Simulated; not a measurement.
Isomers of C₂H₃NS, relaxed with PBE0-D4/def2-TZVP; electronic energies, one conformer each and not always the lowest. Functionals use def2-TZVPP; CBS adds triple-zeta CCSD(T) − MP2 to the MP2 limit of def2-TZVPP and def2-QZVPP.

Q: Order them by energy at frozen-core CCSD(T)/CBS, lowest first. (An estimate is asked.)
A. `NC1=CS1`
B. `CN=C=S`
C. `N=C1CS1`
D. `CSC#N`
E. `NC=C=S`
F. `SC1C=N1`
G. `SC1=NC1`
H. `C1=NCS1`

A: B (0.0 kJ/mol), D (11.9 kJ/mol), H (83.9 kJ/mol), C (93.4 kJ/mol), E (111.8 kJ/mol), G (158.4 kJ/mol), F (178.1 kJ/mol), A (198.7 kJ/mol).

Q: How do B2PLYP, ωB97M-V, r2SCAN-D4, PBE-D4 place them (kJ/mol, against `CN=C=S`)? (Best estimate.)

A: the program gave:
| isomer | B2PLYP | ωB97M-V | r2SCAN-D4 | PBE-D4 |
| --- | --- | --- | --- | --- |
| `NC1=CS1` | 222.1 | 197.6 | 216.8 | 206.2 |
| `C1=NCS1` | 111.7 | 87.8 | 106.7 | 97.9 |
| `CSC#N` | 27.8 | 16.9 | 40.5 | 42.1 |
| `SC1=NC1` | 178.7 | 157.4 | 172.2 | 165.4 |
| `NC=C=S` | 125.8 | 114.9 | 122.8 | 118.5 |
| `SC1C=N1` | 204.6 | 178.2 | 202.3 | 195.6 |
| `N=C1CS1` | 113.0 | 92.7 | 100.8 | 94.0 |

Wall times of runs on species here (7 atoms): PBE-D4/def2-TZVPP single point (8 runs), 1.8 to 2.9 s each; PBE0-D4/def2-TZVP vibrational analysis (8 runs), 66 to 78 s each. They ran on 2 threads of various AMD EPYC, Arm Neoverse and Intel Xeon processors. The hosts were shared, so the times are rough. The program was a development build.
